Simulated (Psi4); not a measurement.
# C6H12 (3-methyl-1-pentene): B3LYP/6-31G(d) (spherical functions), part 2 of 2

Psi4 1.11.

**3. The triplet: energy and gradient at UB3LYP/6-31G(d) (spherical functions)**

Input file c6h12.inp:

```
memory 2200 mb

molecule mol {
  0 3
  C
  C 1 R2
  C 2 R3 1 A3
  C 3 R4 2 A4 1 D4
  C 3 R5 2 A5 1 D5
  C 5 R6 3 A6 2 D6
  H 1 R7 2 A7 3 D7
  H 1 R8 7 A8 2 D8
  H 2 R9 1 A9 8 D9
  H 3 R10 2 A10 9 D10
  H 4 R11 3 A11 10 D11
  H 4 R12 11 A12 3 D12
  H 4 R13 11 A13 12 D13
  H 5 R14 6 A14 3 D14
  H 5 R15 14 A15 3 D15
  H 6 R16 5 A16 14 D16
  H 6 R17 16 A17 5 D17
  H 6 R18 17 A18 16 D18

  R2 = 1.325143
  R3 = 1.495435
  A3 = 125.68757
  R4 = 1.525716
  A4 = 110.26013
  D4 = -118.70788
  R5 = 1.531164
  A5 = 111.15348
  D5 = 118.26887
  R6 = 1.517752
  A6 = 113.86817
  D6 = -63.85251
  R7 = 1.085947
  A7 = 121.30859
  D7 = -0.3475
  R8 = 1.083981
  A8 = 116.97749
  D8 = -179.89368
  R9 = 1.090866
  A9 = 119.03654
  D9 = -0.18423
  R10 = 1.097607
  A10 = 108.01174
  D10 = 179.5868
  R11 = 1.091876
  A11 = 111.26704
  D11 = -59.53578
  R12 = 1.094359
  A12 = 107.80215
  D12 = 121.58606
  R13 = 1.093161
  A13 = 108.34456
  D13 = 116.30586
  R14 = 1.095588
  A14 = 109.73211
  D14 = 121.57019
  R15 = 1.09709
  A15 = 106.03857
  D15 = 116.45615
  R16 = 1.093857
  A16 = 110.94926
  D16 = 61.79401
  R17 = 1.09231
  A17 = 107.70858
  D17 = 121.98767
  R18 = 1.09227
  A18 = 108.02335
  D18 = -115.7171
  symmetry c1
}

set basis 6-31G*
set reference uks
set puream true
set e_convergence 1e-09
set d_convergence 1e-08
set scf_type pk
set dft_radial_points 99
set dft_spherical_points 590
set maxiter 100

result, w = gradient('b3lyp', return_wfn=True)
oeprop(w, 'DIPOLE', 'LOWDIN_CHARGES', 'MULLIKEN_CHARGES', title='B3LYP')
```

The run is started by

```console
$ psi4 -i c6h12.inp -o c6h12.out -n 1
```

c6h12.out:

```text
Psi4 1.11 release

gradient() will perform analytic gradient computation.

   => Loading Basis Set <=

    Name: 6-31G*
    Role: ORBITAL
    Keyword: BASIS

         ---------------------------------------------------------
                                   SCF
                              UKS Reference
                        1 Threads,   2098 MiB Core
         ---------------------------------------------------------

  ==> Geometry <==

    Molecular point group: c1
    Full point group: C1

    Geometry (in Angstrom), charge = 0, multiplicity = 3:

       Center              X                  Y                   Z               Mass
    ------------   -----------------  -----------------  -----------------  -----------------
         C           -0.439942487023     0.872655415332    -2.012483312413    12.000000000000
         C           -0.439942487023     0.872655415332    -0.687340312413    12.000000000000
         C           -0.439942487023    -0.341952001235     0.185044157214    12.000000000000
         C           -1.695324916326    -0.369987726176     1.051668797401    12.000000000000
         C            0.817737778662    -0.396200962795     1.056686626563    12.000000000000
         C            2.106655319963    -0.533802536925     0.267175061083    12.000000000000
[... 10 lines of this table left out ...]
         H            2.974330198333    -0.574138136605     0.929485019443     1.007825032230
         H            2.243890332377     0.304960726940    -0.418898179512     1.007825032230

  Running in c1 symmetry.

  Rotational constants: A =      0.12627  B =      0.10075  C =      0.06214 [cm^-1]
  Rotational constants: A =   3785.48927  B =   3020.30243  C =   1863.00530 [MHz]
  Nuclear repulsion =  240.732307245594058

  Charge       = 0
  Multiplicity = 3
  Electrons    = 48
  Nalpha       = 25
  Nbeta        = 23

  ==> Algorithm <==

  SCF Algorithm Type is PK.
  DIIS enabled.
  MOM disabled.
  Fractional occupation disabled.
  Guess Type is SAD.
  Energy threshold   = 1.00e-09
  Density threshold  = 1.00e-08
  Integral threshold = 1.00e-12

  ==> Primary Basis <==

  Basis Set: 6-31G*
    Blend: 6-31G*
    Number of shells: 60
    Number of basis functions: 108
    Number of Cartesian functions: 114
    Spherical Harmonics?: true
    Max angular momentum: 2

  ==> DFT Potential <==

   => LibXC <=

    Version 7.1.2

   => Composite Functional: B3LYP <=

    B3LYP Hyb-GGA Exchange-Correlation Functional

    Deriv               =              1
    GGA                 =           TRUE
    Meta                =          FALSE

    Exchange Hybrid     =           TRUE
    MP2 Hybrid          =          FALSE

   => Exchange Functionals <=

    0.0800   Slater exchange
    0.7200         Becke 88

   => Exact (HF) Exchange <=

    0.2000               HF

   => Correlation Functionals <=

    0.1900   Vosko, Wilk & Nusair (VWN5_RPA)
    0.8100   Lee, Yang & Parr

   => LibXC Density Thresholds  <==

    XC_HYB_GGA_XC_B3LYP:  1.00E-15

   => Molecular Quadrature <=

    Radial Scheme          =       TREUTLER
    Pruning Scheme         =           NONE
    Nuclear Scheme         =       TREUTLER

    Blocking Scheme        =         OCTREE
    BS radius alpha        =              1
    Pruning alpha          =              1
    Radial Points          =             99
    Spherical Points       =            590
    Total Points           =         970503
    Total Blocks           =           6636
    Max Points             =            256
    Max Functions          =            106
    Weights Tolerance      =       1.00E-15

  ==> Integral Setup <==

  Using in-core PK algorithm.
   Calculation information:
      Number of atoms:                  18
      Number of AO shells:              60
      Number of primitives:            138
      Number of atomic orbitals:       114
      Number of basis functions:       108

      Integral cutoff                 1.00e-12
      Number of threads:                 1

  Performing in-core PK
  Using 34650882 doubles for integral storage.
  We computed 1512478 shell quartets total.
  Whereas there are 1675365 unique shell quartets.

  ==> DiskJK: Disk-Based J/K Matrices <==

    J tasked:                  Yes
    K tasked:                  Yes
    wK tasked:                  No
    Memory [MiB]:             1037
    Schwarz Cutoff:          1E-12

  Cached 20.0% of DFT collocation blocks in 0.475 [GiB].

  Minimum eigenvalue in the overlap matrix is 3.8768127277E-03.
  Reciprocal condition number of the overlap matrix is 6.8147672393E-04.
    Using symmetric orthogonalization.

  ==> Pre-Iterations <==

  SCF Guess: Superposition of Atomic Densities via on-the-fly atomic UHF (no occupation information).

   -------------------------
    Irrep   Nso     Nmo
   -------------------------
     A        108     108
   -------------------------
    Total     108     108
   -------------------------

  ==> Iterations <==

                        Total Energy        Delta E     RMS |[F,P]|

   @UKS iter SAD:  -234.98694486406333   -2.34987e+02   0.00000e+00
   @UKS iter   1:  -235.16361731626543   -1.76672e-01   8.79026e-03 DIIS/ADIIS
   @UKS iter   2:  -234.99848382035555    1.65133e-01   1.00503e-02 DIIS/ADIIS
   @UKS iter   3:  -235.67258802121930   -6.74104e-01   7.28690e-04 DIIS/ADIIS
   @UKS iter   4:  -235.67479160661611   -2.20359e-03   4.20193e-04 DIIS/ADIIS
   @UKS iter   5:  -235.67584194149117   -1.05033e-03   6.66140e-05 DIIS
   @UKS iter   6:  -235.67587069543956   -2.87539e-05   2.24932e-05 DIIS
   @UKS iter   7:  -235.67587463250464   -3.93707e-06   1.01540e-05 DIIS
   @UKS iter   8:  -235.67587540634955   -7.73845e-07   3.20494e-06 DIIS
   @UKS iter   9:  -235.67587547627812   -6.99286e-08   1.00134e-06 DIIS
   @UKS iter  10:  -235.67587548330442   -7.02630e-09   2.78052e-07 DIIS
   @UKS iter  11:  -235.67587548385447   -5.50045e-10   9.93756e-08 DIIS
   @UKS iter  12:  -235.67587548391896   -6.44889e-11   4.36046e-08 DIIS
   @UKS iter  13:  -235.67587548393038   -1.14255e-11   1.59896e-08 DIIS
   @UKS iter  14:  -235.67587548393274   -2.35900e-12   2.61091e-09 DIIS
  Energy and wave function converged.

  ==> Post-Iterations <==

   Electrons on quadrature grid:
      Nalpha   =   25.0000036889 ; deviation = 3.689e-06
      Nbeta    =   23.0000046502 ; deviation = 4.650e-06
      Ntotal   =   48.0000083392 ; deviation = 8.339e-06

   @Spin Contamination Metric:   6.496328753E-03
   @S^2 Expected:                2.000000000E+00
   @S^2 Observed:                2.006496329E+00
   @S   Expected:                1.000000000E+00
   @S   Observed:                1.000000000E+00

    Orbital Energies [Eh]
    ---------------------

    Alpha Occupied:

       1A    -10.178165     2A    -10.170541     3A    -10.168853
       4A    -10.164124     5A    -10.162623     6A    -10.159838
       7A     -0.828100     8A     -0.766005     9A     -0.722463
      10A     -0.632309    11A     -0.595151    12A     -0.552026
      13A     -0.464502    14A     -0.458682    15A     -0.433647
      16A     -0.414879    17A     -0.411267    18A     -0.380557
      19A     -0.367406    20A     -0.344248    21A     -0.339334
      22A     -0.324036    23A     -0.317747    24A     -0.303258
      25A     -0.085147

    Alpha Virtual:

      26A      0.100379    27A      0.110312    28A      0.127951
      29A      0.130654    30A      0.158178    31A      0.167307
      32A      0.174436    33A      0.184658    34A      0.187467
      35A      0.191994    36A      0.200839    37A      0.210834
      38A      0.247175    39A      0.255982    40A      0.261955
      41A      0.310432    42A      0.372038    43A      0.480181
[... 20 lines of this table left out ...]
     104A      2.586546   105A      2.705135   106A      2.772274
     107A      2.816803   108A      2.917723

    Beta Occupied:

       1A    -10.178984     2A    -10.167714     3A    -10.161412
       4A    -10.159737     5A    -10.156200     6A    -10.149943
       7A     -0.811177     8A     -0.739120     9A     -0.713213
      10A     -0.627291    11A     -0.581656    12A     -0.536159
      13A     -0.456572    14A     -0.449439    15A     -0.424100
      16A     -0.412518    17A     -0.408005    18A     -0.371677
      19A     -0.364622    20A     -0.341282    21A     -0.328332
      22A     -0.318683    23A     -0.311466

    Beta Virtual:

      24A     -0.140764    25A      0.082093    26A      0.101666
      27A      0.113202    28A      0.133478    29A      0.138929
      30A      0.159899    31A      0.170126    32A      0.176413
      33A      0.186166    34A      0.188127    35A      0.197492
      36A      0.212483    37A      0.217619    38A      0.250640
      39A      0.260162    40A      0.264525    41A      0.321943
[... 20 lines of this table left out ...]
     102A      2.526695   103A      2.557014   104A      2.614683
     105A      2.715887   106A      2.776285   107A      2.829368
     108A      2.931365

    Final Occupation by Irrep:
              A
    DOCC [    23 ]
    SOCC [     2 ]
    NA   [    25 ]
    NB   [    23 ]

  @UKS Final Energy:  -235.67587548393274

   => Energetics <=

    Nuclear Repulsion Energy =            240.7323072455940576
    One-Electron Energy =                -792.2761619444953567
    Two-Electron Energy =                 345.9465033195378965
    DFT Exchange-Correlation Energy =     -30.0785241045693290
    Empirical Dispersion Energy =           0.0000000000000000
    VV10 Nonlocal Energy =                  0.0000000000000000
    Total Energy =                       -235.6758754839327707

  UHF NO Occupations:
  HONO-2 :   23  A 1.9985782
  HONO-1 :   24  A 1.0000000
  HONO-0 :   25  A 1.0000000
  LUNO+0 :   26  A 0.0014218
  LUNO+1 :   27  A 0.0009746
  LUNO+2 :   28  A 0.0002724
  LUNO+3 :   29  A 0.0002300

Computation Completed

Properties will be evaluated at   0.000000,   0.000000,   0.000000 [a0]

Properties computed using the SCF density matrix

 Multipole Moments:

 ------------------------------------------------------------------------------------
     Multipole            Electronic (a.u.)      Nuclear  (a.u.)        Total (a.u.)
 ------------------------------------------------------------------------------------

 L = 1.  Multiply by 2.5417464519 to convert [e a0] to [Debye]
 Dipole X            :         -1.0087923            1.0130813            0.0042889
 Dipole Y            :          1.1333651           -1.1538190           -0.0204539
 Dipole Z            :         -1.4983273            1.5543373            0.0560100
 Magnitude           :                                                    0.0597819

 ------------------------------------------------------------------------------------

	total time  =         92 seconds =       1.53 minutes

         ------------------------------------------------------------
                                   SCF GRAD
         ------------------------------------------------------------

  ==> Geometry <==

    Molecular point group: c1
    Full point group: C1

    Geometry (in Angstrom), charge = 0, multiplicity = 3:

       Center              X                  Y                   Z               Mass
    ------------   -----------------  -----------------  -----------------  -----------------
         C           -0.439942487023     0.872655415332    -2.012483312413    12.000000000000
         C           -0.439942487023     0.872655415332    -0.687340312413    12.000000000000
         C           -0.439942487023    -0.341952001235     0.185044157214    12.000000000000
         C           -1.695324916326    -0.369987726176     1.051668797401    12.000000000000
         C            0.817737778662    -0.396200962795     1.056686626563    12.000000000000
         C            2.106655319963    -0.533802536925     0.267175061083    12.000000000000
[... 10 lines of this table left out ...]
         H            2.974330198333    -0.574138136605     0.929485019443     1.007825032230
         H            2.243890332377     0.304960726940    -0.418898179512     1.007825032230

  Nuclear repulsion =  240.732307245594058

  ==> Basis Set <==

  Basis Set: 6-31G*
    Blend: 6-31G*
    Number of shells: 60
    Number of basis functions: 108
    Number of Cartesian functions: 114
    Spherical Harmonics?: true
    Max angular momentum: 2

  ==> DirectJKGrad: Integral-Direct SCF Gradients <==

    Gradient:                    1
    J tasked:                  Yes
    K tasked:                  Yes
    wK tasked:                  No
    Integrals threads:           1
    Schwarz Cutoff:          1E-12

  ==> DFT Potential <==

   => LibXC <=

    Version 7.1.2

   => Composite Functional: B3LYP <=

    B3LYP Hyb-GGA Exchange-Correlation Functional

    Deriv               =              1
    GGA                 =           TRUE
    Meta                =          FALSE

    Exchange Hybrid     =           TRUE
    MP2 Hybrid          =          FALSE

   => Exchange Functionals <=

    0.0800   Slater exchange
    0.7200         Becke 88

   => Exact (HF) Exchange <=

    0.2000               HF

   => Correlation Functionals <=

    0.1900   Vosko, Wilk & Nusair (VWN5_RPA)
    0.8100   Lee, Yang & Parr

   => LibXC Density Thresholds  <==

    XC_HYB_GGA_XC_B3LYP:  1.00E-15

   => Molecular Quadrature <=

    Radial Scheme          =       TREUTLER
    Pruning Scheme         =           NONE
    Nuclear Scheme         =       TREUTLER

    Blocking Scheme        =         OCTREE
    BS radius alpha        =              1
    Pruning alpha          =              1
    Radial Points          =             99
    Spherical Points       =            590
    Total Points           =         970503
    Total Blocks           =           6636
    Max Points             =            256
    Max Functions          =            106
    Weights Tolerance      =       1.00E-15

  -Total Gradient:
     Atom            X                  Y                   Z
    ------   -----------------  -----------------  -----------------
       1        0.000221871553     0.003167327245     0.206212683005
       2       -0.000194729459    -0.006581326103    -0.207416208183
       3       -0.000828743021    -0.007922773453     0.012362327575
       4        0.006580145261     0.001690273736    -0.005289739938
       5       -0.001458502850     0.001841635705    -0.008215088886
       6       -0.003565624581     0.001254569081     0.001981274875
[... 10 lines of this table left out ...]
      17       -0.002314466091     0.000066410808    -0.001103857424
      18       -0.000574865609    -0.002484357781     0.001465837908

	total time  =         18 seconds =       0.30 minutes

Properties will be evaluated at   0.000000,   0.000000,   0.000000 [a0]

Properties computed using the B3LYP density matrix

 Multipole Moments:

 ------------------------------------------------------------------------------------
     Multipole            Electronic (a.u.)      Nuclear  (a.u.)        Total (a.u.)
 ------------------------------------------------------------------------------------

 L = 1.  Multiply by 2.5417464519 to convert [e a0] to [Debye]
 Dipole X            :         -1.0087923            1.0130813            0.0042889
 Dipole Y            :          1.1333651           -1.1538190           -0.0204539
 Dipole Z            :         -1.4983273            1.5543373            0.0560100
 Magnitude           :                                                    0.0597819

 ------------------------------------------------------------------------------------
  Mulliken Charges: (a.u.)
   Center  Symbol    Alpha    Beta     Spin     Total
       1     C     3.72026  2.61383  1.10643 -0.33410
       2     C     3.54840  2.51965  1.02875 -0.06805
       3     C     3.00937  3.08901 -0.07963 -0.09838
       4     C     3.23910  3.19922  0.03988 -0.43832
       5     C     3.13856  3.09607  0.04249 -0.23463
       6     C     3.22510  3.21863  0.00647 -0.44374
[... 10 lines of this table left out ...]
      17     H     0.42883  0.42966 -0.00083  0.14150
      18     H     0.42469  0.42569 -0.00100  0.14962

   Total alpha = 25.00000, Total beta = 23.00000, Total charge =  0.00000

  Lowdin Charges: (a.u.)
   Center  Symbol    Alpha    Beta     Spin     Total
       1     C     3.64758  2.60482  1.04276 -0.25241
       2     C     3.54318  2.60535  0.93783 -0.14853
       3     C     3.05935  3.06751 -0.00816 -0.12687
       4     C     3.19845  3.15353  0.04492 -0.35198
       5     C     3.13341  3.08984  0.04357 -0.22325
       6     C     3.18554  3.17930  0.00624 -0.36485
[... 10 lines of this table left out ...]
      17     H     0.43754  0.43799 -0.00046  0.12447
      18     H     0.43698  0.43708 -0.00009  0.12594

  Total alpha = 25.00000, Total beta = 23.00000, Total charge =  0.00000

    Psi4 run time: 0:01:50.03
```

Wall time 1.9 min (1 thread of AMD EPYC 7R32 (Zen 2), shared host); peak memory 1 GiB.

**4. Results**

The summary covers parts 1 to 2.

At B3LYP/6-31G* (spherical functions):

| quantity | value |
| --- | --- |
| singlet: total energy | -235.84381 Eh |
| singlet: dipole moment | 0.28 D |
| singlet: HOMO energy | -6.82 eV |
| singlet: LUMO energy | 0.75 eV |
| singlet: HOMO–LUMO gap | 7.58 eV |
| triplet: total energy | -235.67588 Eh |
| triplet: dipole moment | 0.15 D |
| triplet: HOMO energy (highest over α and β) | -2.32 eV |
| triplet: ⟨S²⟩ | 2.006 |
| triplet: largest force on an atom | 10.671 eV/Å |
| vertical energy of the triplet above the singlet | 4.570 eV |

**Reading.** At this shape the triplet lies 4.57 eV (441 kJ/mol) above the singlet. Mulliken charges (triplet) run from -0.44 on C6 to +0.15 on H18; they depend strongly on the basis.
